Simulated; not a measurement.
input.yaml

```yaml
crystal:
  lattice:
    - [3.4286199388, 0.0, 0.0]
    - [-1.7143099695, 2.9692719669, 0.0]
    - [0.0, 0.0, 11.1978727203]
  atoms:
    - { symbol: Cm, position: [0.0, 0.0, 0.0], spin: 7.0 }
    - { symbol: Cm, position: [0.0, 0.0, 0.5], spin: 7.0 }
    - { symbol: Cm, position: [0.3333333333, 0.6666666667, 0.25], spin: 7.0 }
    - { symbol: Cm, position: [0.6666666667, 0.3333333333, 0.75], spin: 7.0 }
hamiltonian:
  xc: lda
  pseudopotentials:
    kind: paw
    paw:
      Cm: "pseudopotentials/Cm.paw"
basis:
  ecutwfc: 420
  fft_grid_basis: typed
kpoints:
  mp_grid: { grid: [11, 11, 3], shift: [0, 0, 0] }
magnetization:
  spin_polarized: true
scf:
  occupations: { method: fermi_dirac, width: 0.05 }
relax:
  max_steps: 60
  f_tol: 0.01
  cell: { fix: [volume] }
```

Terminal output

```
Warning: the record states the generating functional pbe (its physics header spells it `PBE`), which answers neither for hamiltonian.xc's functional nor for the lda family's — results may be inconsistent (PPs are generated against a specific XC)
Engine: dft, aarch64-unknown-linux-gnu
Pseudopotentials: kind: paw
Pseudopotential: Cm, paw, valence charge 18, recommended cutoff 420 eV (normal) 
Functional definition: SPW92
  exchange = slater_x
  correlation = pw_c
Crystal: 4 atoms, lattice volume = 114.000 Å³
Basis set: ecut = 420 eV, 2209 PW (Γ)
Bands: 60, of which v1, the nominal top of the filled ones, is band 36 counted from 1 (35 counted from 0)
Symmetry: 24 space group operations
Space group: P63/mmc (ITA 194), of the structure as read, at distance tolerance 4.8e-5 Å
Magnetic group: BNS 194.263 (UNI 1493), of the structure as read, at distance tolerance 4.8e-5 Å
k-points: 32 of 363
Non-local potential: Cm, projectors of the file, l = 0: 3, l = 1: 2, l = 2: 2, l = 3: 3
PAW form: soft (Blöchl's): semilocal exchange-correlation on the pseudo side does not see the compensation charge
PAW frozen core: Cm, regenerated for the run's functional, and the local potential with it (the file was generated under x = pbe(κ = 0.804, μ = 0.2195149727645171), c = pbe(β = 0.06672455060314922))
PAW one-centre angular grid: Cm, 590 points (default); XC on 64 Gauss nodes
Initial density: superposition of atomic densities (chi_scale 0.1, normalization cell)
Starting moments: Σ|m| = 28 μB on 4 of 4 sites
Initial wavefunctions: pseudopotential atomic-orbital guess
Functional: x = slater, c = lda
iter 1 solved again at ethr=1.10e-3 eV; its pass at ethr=3.10e-3 eV (dr2=7.91e-1 eV) is discarded
SCF iter   1: F=—  HF=-63126.653640 eV  |F-HF|=—  |Δ(HF+E_count)|=         —  Δρ=2.54e-2 (↑2.54e-2 ↓6.56e-3)  dr2=7.95e-1  dr2_m=1.93e-1  M=27.566 μB ∫|m|=27.566 μB  β_m=0.30  ethr=1.10e-3  ⟨swp⟩=1.2  Hψ=15679  notcnv=0
Mixer restart at iter 1: flushing history
spin=Collinear: Kerker preconditioning applied to the charge; magnetization (m = ρ↑ − ρ↓) channel mixes plain (no charge-response kernel on spin).
SCF iter   2: F=—  HF=-63126.474497 eV  |F-HF|=—  |Δ(HF+E_count)|=   1.79e-1  Δρ=1.57e-2 (↑1.57e-2 ↓4.58e-3)  dr2=3.58e-1  dr2_m=6.80e-2  M=27.611 μB ∫|m|=27.611 μB  β_m=0.55  ethr=1.10e-3  ⟨swp⟩=2.0  Hψ=5244  notcnv=0
SCF iter   3: F=—  HF=-63126.291818 eV  |F-HF|=—  |Δ(HF+E_count)|=   1.83e-1  Δρ=1.63e-3 (↑1.63e-3 ↓1.48e-3)  dr2=1.27e-2  dr2_m=3.67e-4  M=27.639 μB ∫|m|=27.639 μB  β_m=0.66  ethr=4.97e-4  ⟨swp⟩=2.5  Hψ=7138  notcnv=0  defer=45
SCF iter   4: F=—  HF=-63126.302386 eV  |F-HF|=—  |Δ(HF+E_count)|=   1.06e-2  Δρ=1.55e-3 (↑1.22e-3 ↓1.55e-3)  dr2=5.14e-3  dr2_m=1.46e-4  M=27.584 μB ∫|m|=27.584 μB  β_m=0.83  ethr=1.76e-5  ⟨swp⟩=2.4  Hψ=7039  notcnv=0  defer=131
...
WARN: an SCF from antiferromagnetic starting moments (-7.00, -7.00, 7.00, 7.00 Bohr magnetons, atom by atom) was not made, by what the run has read of turns of its moments that order reads lower: the deck asks for what bars it, or types moments that do (magnetization.spin_polarized, in the input reference, names some of the keys), or the run goes by scf.lower_state_search: light, the default, which as a rule tries one only behind a close that has lost an order of both signs, or on which an open d or half-filled 4f shell of a PAW file has lost a moment that was set nearer to Hund's than to what is left; or, under a Hubbard U, one that names an f shell that the input leaves bare beside given moments, or a larger moment for a shell of low spin that is given one. standard, with a start from the atoms, tries one behind each close (in a relaxation, ahead of its steps or at their end). To set out from that order, type those moments (crystal.atoms[].spin; where shells were raised to Hund's moment, beside crystal.symmetry.detect: false) under scf.lower_state_search: light. The bands of the close that named these starting moments, or of the one ahead of a search that led to it (under cold or Methfessel-Paxton smearing those of the Gaussian ahead of it) read a cost of -183.18 meV for the turn to them, carried on from a small turn
SCF converged after 7 iterations
Magnetization: 27.3916 μB (49.6958 up, 22.3042 down)
Absolute magnetization: 27.3916 μB (∫|ρ↑−ρ↓|, with the PAW one-centre terms)
Spin contamination: 0.1706 ħ² per cell (⟨S²⟩ above its minimum at these occupations)
Per-site moments (μB) at R_I (Å): [(6.658070112718957, 1.410985338666306), (6.658070112718956, 1.410985338666306), (6.6846021081434825, 1.410985338666306), (6.684602108143483, 1.410985338666306)]
Free energy (F): -63126.332620 eV
Harris-Foulkes:  -63126.332620 eV  (|F-HF|=7.28e-12)
Internal energy: -63126.260675 eV  (E = F + TS)
E sigma→0 (E₀):  -63126.296647 eV
Entropy (-TS):   -0.071945 eV (-17.986 meV/atom)
Fermi energy:    16.211991 eV
--- Per-component energies (eV) ---
  E_band       = 197.831620
  E_kinetic    = 1438.006891
  E_local      = -6739.277522  (includes V_loc(G=0)·N_el)
  E_nonlocal   = 3151.463568
  E_hartree    = 2523.984251
  E_xc         = -700.857469
  E_vxc        = -770.602156  (∫ρ·V_xc dr)
  E_paw        = -53978.190359  (= ΣΔE_a)
  E_vpaw       = -1929.727685  (= ΣTr[D̂ρ^β])
  E_aug_tail   = 0.000008  (compensation charges beyond the density's cutoff)
  E_ewald      = -8822.787973
  E_core_change = 1.397930  (= ΣΔE_core)
  E_smearing   = -0.071945  (= −TS)
  E_closure    = 0.000000  (closes the sum)
  Σ components = -63126.332620   (vs F -63126.332620, Δ=0.00e0)
--- Forces (eV/Å), atoms counted from 1 ---
  atom   1  Cm    -0.00000000    -0.00000000    -0.00000000
  atom   2  Cm     0.00000000     0.00000000     0.00000000
  atom   3  Cm    -0.00000000    -0.00000000     0.00000000
  atom   4  Cm     0.00000000     0.00000000     0.00000000
  max |Σ_I F_I| component: 4.05e-18 eV/Å
--- Stress (GPa, compression-positive) ---
       -4.156165       0.000000       0.000000
        0.000000      -4.156165       0.000000
        0.000000       0.000000      -4.179873
  P = ⅓ Tr σ = -4.1641 GPa (-41.641 kbar)
--- Relaxed structure (2 steps of the walk, 2 accepted, 1 SCFs on fresh bases) ---
  F+E_penalty+E_count = -63126.33262012 eV   max|allowed force component| = 1.041e-17 eV/Å   (the final SCF, on the basis selected at the relaxed cell)
  cell:  # Å, volume = 114.0000 Å³
    - [3.436736337657623, 5.7871657367492264e-11, 0.0]
    - [-1.7183681688789298, 2.97630097449166, 0.0]
    - [0.0, 0.0, 11.145044064712886]
  atoms:
    - { symbol: Cm, position: [-2.4598704751433646e-35, 2.8039313166410255e-35, 0.0] }
    - { symbol: Cm, position: [-3.0679519655007e-35, 1.5877683359618255e-35, 0.49999999999999994] }
    - { symbol: Cm, position: [0.33333333333333337, 0.6666666666666667, 0.24999999999999997] }
    - { symbol: Cm, position: [0.6666666666666667, 0.3333333333333333, 0.75] }
```

With an open f shell the SCF can settle in more than one state.

Timing: the run behind this (4 atoms in its input) needed 35 s of wall time on 4 threads (processor not recorded). The program was a development build.
